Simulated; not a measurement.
## Ligand exchange: C4H9Cl + SiH2(OH)(SiH3) → C4H10O + SiH2(SiH3)Cl

Species: C4H9Cl (1-chloro-2-methylpropane) `CC(C)CCl`, singlet; SiH2(OH)(SiH3) (disilanol), singlet; C4H10O (2-methyl-1-propanol) `CC(C)CO`, singlet; SiH2(SiH3)Cl, singlet. The partners trade Cl for OH: C–Cl and Si–OH bonds give way to C–OH and Si–Cl.

Shapes, held fixed at every level: PBE0-D4/def2-TZVP. Flexible molecules stand in one conformer, not always the lowest. Programs: an electronic-structure code. Electronic energies: no zero-point or thermal term.

```tsv
level	kind	ΔE (kJ/mol)	less CCSD(T)/CBS estimate	core time (sum over the molecules)
r2SCAN-D4/def2-TZVPP	meta-GGA	+12.4	-3.4	50 s
B3LYP-D4/def2-TZVPP	global hybrid	+14.2	-1.6	62 s
PBE0-D4/def2-TZVPP	global hybrid	+8.7	-7.1	36 s
wB97X-V/def2-TZVPP	range-separated hybrid	+11.0	-4.8	86 s
MP2/def2-TZVPP	perturbation theory	+18.9	+3.1	–
CCSD/def2-TZVPP	coupled cluster or CI	+14.1	-1.7	–
CCSD(T)/CBS estimate	coupled cluster or CI	+15.8	0.0	35 min
```

The highest level, CCSD(T)/CBS estimate, gives ΔE = +15.8 kJ/mol; the levels span +8.7 to +18.9. The column of differences is taken from that level and isn't an error. No measured value is set beside it here. The CBS estimate extrapolates MP2 from def2-TZVPP and def2-QZVPP and adds CCSD(T) − MP2 in the triple-zeta set, cores frozen. Core time is wall time times threads, on shared x86 and Arm servers, and rough.

Cost: 23 of the runs behind this (inputs of 8 to 15 atoms) needed 2.4 s to 6.7 min of wall time each (median 6.5 s), on 2 to 4 threads of various AMD EPYC and Intel Xeon processors (where recorded), plus one NVIDIA H100 GPU for one of the runs. Some hosts and some GPUs were shared with other jobs. The program was a development build.
